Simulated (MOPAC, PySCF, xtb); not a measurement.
Dimer: C2H2 (SMILES C#C) (first 4 atoms) with C2H2 (SMILES C#C); geometry from B3LYP-D3(BJ)/def2-TZVP, rigid monomers moved along the line of their centres of mass till H4···C6 is 3.10 Å.
(charge 0, multiplicity 1):
```xyz
8

C      0.027    -0.064    -1.162
C     -0.018     0.009     0.033
H      0.067    -0.128    -2.222
H     -0.056     0.071     1.096
C     -0.359     0.515     4.210
C      0.345    -0.450     4.126
H     -0.983     1.371     4.289
H      0.970    -1.307     4.051
```

Monomers are frozen at their geometry in the pair; levels with a basis set take the counterpoise correction. Rows marked so take none.

Rows in 6-31G* carry no dispersion term and start afresh at each structure (6-31G* with six Cartesian d functions). The state that AM1 reach isn't checked.

The values were computed with MOPAC for AM1 (differences of heats of formation); PySCF for 6-31G* rows; xtb for the GFN methods. Each number belongs to the level named beside it.

Q: One of these levels gives -0.14 kcal/mol for the interaction energy. Which one is it?
A. AM1
B. GFN-FF
C. HF/6-31G* (no counterpoise)

A: A, AM1. The others give -0.67 (GFN-FF), -1.30 (HF/6-31G* (no counterpoise))
